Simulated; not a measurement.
The first iterations of a band of CH6BN (9 atoms, charge 0, multiplicity 1).

All numbers below come from RKS PBE-D4/def2-SVP.

```json
{"movable images": "5", "climbing image": "yes", "spring": "5.0 eV/Å²", "optimiser": "quadratic models (default)", "start path": "through a guess of the saddle point", "force threshold": "0.05 eV/Å", "iteration limit": "60", "end points": "relaxed"}
```

Image 0:

```xyz
9
Properties=species:S:1:pos:R:3
B 0.327 0.170 -0.052
C 0.679 -0.077 1.467
H -0.177 -0.397 2.098
H 1.475 -0.849 1.554
H 1.113 0.842 1.917
H 1.185 0.542 -0.842
N -0.962 -0.024 -0.566
H -1.752 -0.333 0.004
H -1.203 0.128 -1.545
```

Image 6:

```xyz
9
Properties=species:S:1:pos:R:3
B -0.951 1.697 -0.609
C 1.147 -0.360 1.513
H 0.203 -0.828 1.853
H 1.923 -0.514 2.285
H 0.986 0.724 1.356
H 1.484 -0.823 0.566
N -1.282 0.385 -0.902
H -0.831 -0.409 -0.433
H -1.995 0.128 -1.594
```

| iteration | highest image above the first end (eV) | largest band force component (eV/Å) |
| --- | --- | --- |
| 1 | 6.908 | 10.258 |
| 2 | 5.310 | 3.049 |
| 3 | 5.075 | 2.881 |
| 4 | 5.158 | 2.895 |
| 5 | 4.877 | 1.980 |
| 6 | 4.328 | 1.656 |
| 7 | 5.689 | 14.345 |
| 8 | 4.289 | 4.875 |
| 9 | 4.205 | 1.992 |
| 10 | 4.075 | 1.950 |
| 11 | 4.479 | 5.930 |

**Question.** Does the band converge within its limit, and where does its top end?

**Answer.** It converged. It ended after 35 iterations with the highest image 4.036 eV above the first end. Beside the main top the profile has a ripple of under 15 meV (maxima at images 2, 5), which may be a very shallow well or noise. Neighbouring images differ by up to 4.0 eV, so the band resolves the path poorly. A vibrational analysis at the climbing image gives one clearly imaginary mode, 1040i cm⁻¹: a first-order saddle point. The orbitals stay closed-shell, which can raise the energy where a bond breaks towards radicals; this wasn't checked here.

Run time: 96 s on 1 thread of AMD EPYC 9R45 96-Core Processor (Zen 5) (shared host), peak memory 0.14 GiB.
